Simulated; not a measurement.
One start relaxed at several levels (unnamed code in def2-TZVP; correlated levels with the program's default frozen cores; r2SCANh unrestricted, CAM-B3LYP unrestricted, MP2 restricted, CCSD(T) restricted): [H3Si]+, multiplicity 1.

```xyz
4

Si    -0.0199    -0.0170    -0.0107
H     -0.6194     1.3453     0.0001
H      1.4606    -0.1371    -0.0099
H     -0.8213    -1.1911     0.0205
```
Charge +1, spin multiplicity 1.

MP2 started from a stationary point reached with r2SCANh/def2-TZVP; CCSD(T) started from a stationary point reached with r2SCANh/def2-TZVP. Bonds are judged by distance (1.2 times the sum of covalent radii, 1.32 for bridging hydrogen, 1.5 where pieces are held stiffly; atoms across a flat four-ring of two O, N, S or halogen bridges, and doubly bridged s-block atoms, are not joined).

| level | first stationary point | lowering from it (kcal/mol) | final structure | point group | Si–H bonds (Å) | lowest mode (cm⁻¹) | rough cost (core-s, shared machine) |
|---|---|---|---|---|---|---|---|
| r2SCANh | minimum | 0.0 | same bonds | D3h | 1.467 | 842 | 10 |
| CAM-B3LYP | minimum | 0.0 | same bonds | D3h | 1.465 | 850 | 20 |
| MP2 | minimum | 0.0 | same bonds | D3h | 1.461 | 870 | 7 (from a pre-relaxed start) |
| CCSD(T) | minimum | 0.0 | same bonds | D3h | 1.466 | 848 | 20 (from a pre-relaxed start) |

No other multiplicity that converged ends lower.
r2SCANh, CAM-B3LYP: At the end point <S²> = 0.00.
